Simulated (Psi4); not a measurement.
**CH3NO (formaldoxime): CCSD(T)/def2-TZVP**

What is the energy change on altering one bond length of CH3NO (formaldoxime) at CCSD(T)/def2-TZVP? 

The results are computed with Psi4 1.11.

## Step 1: The structure to begin with

CH3NO has 6 atoms, charge 0, and is taken as a singlet. SMILES: `C=NO`. Geometry: relaxed at PBE0-D4/def2-TZVP. This is one conformer, not always the lowest.

Bond lengths: C1–N2 1.263 Å, N2–O3 1.378 Å, C1–H4 1.083 Å, C1–H5 1.089 Å, O3–H6 0.961 Å. Angles: C1–N2–O3 112.0°, N2–C1–H4 116.5°, N2–C1–H5 122.7°, N2–O3–H6 103.2°, H4–C1–H5 120.7°.

## Step 2: A single-point energy at CCSD(T)/def2-TZVP

The input, input.dat:

```
memory 2.2 GB

molecule geom {
  0 1
  C     -0.641460     0.275060    -0.529500
  N     -0.060370    -0.588400     0.185960
  O      1.092090    -0.094130     0.757850
  H     -1.557810    -0.036720    -1.015390
  H     -0.256650     1.285210    -0.662960
  H      1.424190    -0.841030     1.264030
  symmetry c1
  no_reorient
  no_com
}

set basis def2-TZVP
set puream true
set e_convergence 1e-09
set d_convergence 1e-08
set scf_type pk
set num_frozen_docc 3

e_tot = energy("ccsd(t)")
```

Launch:

```
psi4 -i input.dat -o output.dat -n 1
```

output.dat:

```text
[...]
  Running in c1 symmetry.
[...]
  Nuclear repulsion =   71.337756124117377
[...]
  Multiplicity = 1
[...]
  Nalpha       = 12
  Nbeta        = 12
[...]
    Number of basis functions: 111
[...]
   @RHF iter   1:  -168.85205902417576   -7.53617e-01   3.17153e-03 ADIIS/DIIS
[...]
   @RHF iter  12:  -168.91706625436677   -1.48930e-11   7.15884e-09 DIIS
[...]
    Orbital Energies [Eh]
    ---------------------
    Doubly Occupied:
       1A    -20.600837     2A    -15.631954     3A    -11.270245
       4A     -1.440083     5A     -1.159109     6A     -0.827763
       7A     -0.728685     8A     -0.660022     9A     -0.602362
      10A     -0.593185    11A     -0.448935    12A     -0.404516
[...]
  @RHF Final Energy:  -168.91706625436677
   => Energetics <=
    Nuclear Repulsion Energy =             71.3377561241173765
    One-Electron Energy =                -371.7742542240313242
    Two-Electron Energy =                 131.5194318455471603
    Total Energy =                       -168.9170662543667731
[...]
 Multipole Moments:
 ------------------------------------------------------------------------------------
     Multipole            Electronic (a.u.)      Nuclear  (a.u.)        Total (a.u.)
 ------------------------------------------------------------------------------------
 L = 1.  Multiply by 2.5417464519 to convert [e a0] to [Debye]
 Dipole X            :         -7.8211314            7.7008229           -0.1203085
 Dipole Y            :          5.4146053           -5.3177271            0.0968782
 Dipole Z            :         -7.2470047            7.1303146           -0.1166901
 Magnitude           :                                                    0.1935874
[...]
      * MP2 total energy                      = -169.514502768848786
[...]
      * CCSD total energy                     = -169.531180630383574
[...]
      * CCSD(T) total energy                  = -169.557370828403293
[...]
```

It took 54 s on 1 thread of Intel Xeon Platinum 8488C (Sapphire Rapids), shared host; peak memory 1.6 GiB.

## Step 3: The distorted shape at the same level

The input, ch3no.xyz:

```xyz
6
CH3NO
C     -0.183261     0.430958    -0.286543
N      0.397829    -0.432502     0.428917
O      1.550289     0.061768     1.000807
H     -1.557810    -0.036720    -1.015390
H      0.201549     1.441108    -0.420003
H      1.882389    -0.685132     1.506987
```

The input, job.py:

```python
import psi4

psi4.set_memory('2200 MB')
psi4.set_num_threads(1)
psi4.set_output_file('psi4.out', False)

with open('ch3no.xyz') as f:
    atoms = ''.join(f.readlines()[2:])
m = psi4.geometry('0 1\n' + atoms + 'symmetry c1')

psi4.set_options({
    'basis': 'def2-TZVP',
    'reference': 'rhf',
    'puream': True,
    'e_convergence': 1e-09,
    'd_convergence': 1e-08,
    'scf_type': 'pk',
    'num_frozen_docc': 3,
})

result = psi4.energy("ccsd(t)", molecule=m)
print(f'ccsd(t) energy: {result:.10f} Eh')
```

Launch:

```
python job.py
```

psi4.out:

```text
[...]
  Running in c1 symmetry.
[...]
  Nuclear repulsion =   69.752149697331930
[...]
  Multiplicity = 1
[...]
  Nalpha       = 12
  Nbeta        = 12
[...]
    Number of basis functions: 111
[...]
   @RHF iter   1:  -168.74892841097861   -8.66124e-01   3.26863e-03 DIIS/ADIIS
[...]
   @RHF iter  12:  -168.82557914322089   -2.42437e-11   9.11234e-09 DIIS
[...]
    Orbital Energies [Eh]
    ---------------------
    Doubly Occupied:
       1A    -20.609549     2A    -15.638710     3A    -11.318642
       4A     -1.447767     5A     -1.161376     6A     -0.800826
       7A     -0.729389     8A     -0.662225     9A     -0.610097
      10A     -0.512175    11A     -0.432367    12A     -0.412036
[...]
  @RHF Final Energy:  -168.82557914322089
   => Energetics <=
    Nuclear Repulsion Energy =             69.7521496973319302
    One-Electron Energy =                -368.4851420855463857
    Two-Electron Energy =                 129.9074132449935917
    Total Energy =                       -168.8255791432208923
[...]
 Multipole Moments:
 ------------------------------------------------------------------------------------
     Multipole            Electronic (a.u.)      Nuclear  (a.u.)        Total (a.u.)
 ------------------------------------------------------------------------------------
 L = 1.  Multiply by 2.5417464519 to convert [e a0] to [Debye]
 Dipole X            :          1.3130603           -1.2944430            0.0186173
 Dipole Y            :         -0.5171415            0.6240752            0.1069337
 Dipole Z            :          1.0662494           -1.0949894           -0.0287400
 Magnitude           :                                                    0.1122827
[...]
      * MP2 total energy                      = -169.431949729866119
[...]
      * CCSD total energy                     = -169.451329424215146
[...]
      * CCSD(T) total energy                  = -169.479681788982475
```

Standard output:

```text
ccsd(t) energy: -169.4796817890 Eh
```

Wall time 56 s (1 thread of Intel Xeon Platinum 8488C (Sapphire Rapids), shared host); peak memory 1.6 GiB.

## Step 4: Results

Level: CCSD(T)/def2-TZVP, 3 core orbitals frozen.

| quantity | value |
| --- | --- |
| first shape: total energy | -169.55737 Eh |
| first shape: HOMO energy (Hartree–Fock orbitals) | -11.01 eV |
| first shape: LUMO energy (Hartree–Fock orbitals) | 3.76 eV |
| first shape: HOMO–LUMO gap (Hartree–Fock orbitals) | 14.77 eV |
| first shape: correlation energy (3 core orbitals frozen) | -640.3 mEh |
| first shape: (T) correction | -26.19 mEh |
| first shape: T1 diagnostic | 0.014 |
| distorted shape: total energy | -169.47968 Eh |
| distorted shape: HOMO energy (Hartree–Fock orbitals) | -11.21 eV |
| distorted shape: LUMO energy (Hartree–Fock orbitals) | 2.70 eV |
| distorted shape: HOMO–LUMO gap (Hartree–Fock orbitals) | 13.91 eV |
| distorted shape: correlation energy (3 core orbitals frozen) | -654.1 mEh |
| distorted shape: (T) correction | -28.35 mEh |
| distorted shape: T1 diagnostic | 0.015 |
| energy change with the C1–H4 bond stretched from 1.083 to 1.625 Å | 2.114 eV |

With the C1–H4 bond stretched from 1.083 to 1.625 Å the energy rises by 2.11 eV (49 kcal/mol). The first shape isn't relaxed at this level, so the change isn't measured from a minimum. With no_com the log's rotational constants are taken about the origin, not the centre of mass, so they aren't the molecule's. The triples (first shape) make up 4.1 % of the correlation energy. The triples (distorted shape) make up 4.3 % of the correlation energy.
